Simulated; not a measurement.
Molecule: C2H8BN2, net charge 0, doublet state. It need not be the lowest isomer of its formula. SMILES: CCB([NH])N
Structure (B3LYP-D3(BJ)/def2-TZVP minimum search):
```
C
H 1 1.0932
H 1 1.0957 2 106.46
C 1 1.5377 2 109.16 3 118.34
H 4 1.0910 1 110.99 2 61.97
H 4 1.0921 5 107.44 1 -121.85
H 4 1.0923 5 107.88 6 -115.84
B 1 1.5968 2 110.65 3 -118.16
N 8 1.4062 1 120.31 2 147.81
H 9 1.0052 8 122.60 1 -2.27
H 9 1.0057 10 114.09 8 -177.77
N 8 1.4361 9 121.32 10 -175.50
H 12 1.0185 8 117.50 9 -105.70
```
Charge 0, spin multiplicity 2.


Property: enthalpy of formation at 298 K (from the atomisation energy, B3LYP-D3(BJ)/def2-TZVP harmonic zero-point and thermal terms from the program, and the atoms' enthalpies of formation in the G2/97 table, which holds older values for B and Si; no spin-orbit terms, and no core term in the frozen-core levels), in kJ/mol. Correlated levels leave the core frozen unless marked. Open shells are spin-unrestricted. Spin-orbit coupling is left out. No relativistic terms. The coupled-cluster limit lacks core correlation, which all-electron functionals hold. Basis-set limits of correlation are two-point, X^-3; Hartree-Fock from the larger set.

```json
[
 {"level": "B97M-V/def2-TZVPD", "program": "unnamed code", "enthalpy of formation at 298 K (kJ/mol)": "-36.9"}
]
```

Q: Estimate the value at CCSD(T)/CBS(cc-pVTZ,cc-pVQZ) as computed with an electronic-structure code.

A: -4.3 kJ/mol, so B97M-V/def2-TZVPD differs from it by -32.6 kJ/mol.
